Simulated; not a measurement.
Born–Oppenheimer molecular dynamics of ClH4NSi (7 atoms, charge 0, multiplicity 1). It starts at the highest image of a converged band, a first-order saddle point between two minima.

Level of theory: RKS LDA/def2-SVP.

```yaml
ensemble: NVE (velocity Verlet)
time_step: 0.5 fs
steps_asked: 200
starting_velocities_drawn_for: 300 K
seed: 8558
```

First frame:

```xyz
7
Properties=species:S:1:pos:R:3
Si -0.430 0.125 0.472
H 1.076 0.113 1.244
Cl 2.247 -0.225 0.304
N -0.929 1.429 -0.504
H -1.207 1.347 -1.488
H -0.863 2.402 -0.190
H -0.726 -1.062 -0.426
```

Task: What does the run give?

Result: The run went to its last step.

* steps done: 200
* time covered: 100 fs
* mean temperature over the second half: 2011 K
* spread of the potential energy over the second half: 33.9 meV per atom
* mean potential energy of the second half above the start: -158.1 meV per atom

The conserved energy stayed within 0.48 meV per atom of its start (net change 0.14 meV per atom), so the integration is sound. The kinetic energy rose, since the run started high on the potential surface and went downhill. A run of 0.1 ps of so small a system gives no equilibrium averages. The orbitals stay closed-shell, which can raise the energy where a bond breaks towards radicals; this wasn't checked here.

Task: What happens to the structure?

Result: Between its relaxed ends the band would form H2–Cl3 and break Si1–H2, Si1–Cl3. These pairs go: H2–Cl3 1.54 → 3.36 Å, Si1–H2 1.69 → 1.44 Å, Si1–Cl3 2.71 → 2.35 Å. In the last frame they stand as before the step (other bonds may differ from the relaxed reactants and products). These pairs come and go: their bonding changes 6 times, last at 76 of 100 fs, so the outcome isn't settled. It ends as one piece, ClH4NSi. Pairs count as bonded within 1.25 times the sum of covalent radii (0.12 Å more for H–H). Another seed would give other details.

Task: How do temperature and energy run in time?

Result: 
```csv
time (fs),T (K),potential energy less start (eV),conserved less start (meV/atom)
0,300,0.000,0.00
3,222,0.051,0.06
6,178,0.080,0.07
9,212,0.057,0.01
12,160,0.091,0.07
15,154,0.094,0.04
18,135,0.107,0.05
21,162,0.090,0.06
24,220,0.052,0.01
27,149,0.098,0.06
30,191,0.071,0.06
33,283,0.011,0.02
36,336,-0.023,0.08
39,624,-0.208,0.10
42,1220,-0.594,0.08
45,2174,-1.211,0.05
48,3063,-1.787,-0.28
51,2798,-1.615,-0.12
54,2181,-1.216,-0.01
57,1794,-0.966,-0.02
60,1670,-0.887,-0.12
63,1496,-0.772,0.09
66,2283,-1.284,-0.40
69,2390,-1.352,-0.21
72,1825,-0.986,-0.03
75,1580,-0.827,0.01
78,1939,-1.061,-0.21
81,1746,-0.936,-0.17
84,1774,-0.953,-0.13
87,2307,-1.298,-0.16
90,2273,-1.275,-0.01
93,2389,-1.350,-0.08
96,2277,-1.279,-0.22
99,1493,-0.770,0.17
```

Time of the run: 5.2 min on 1 thread of Arm Neoverse N1, on a shared host, peak memory 0.11 GiB.
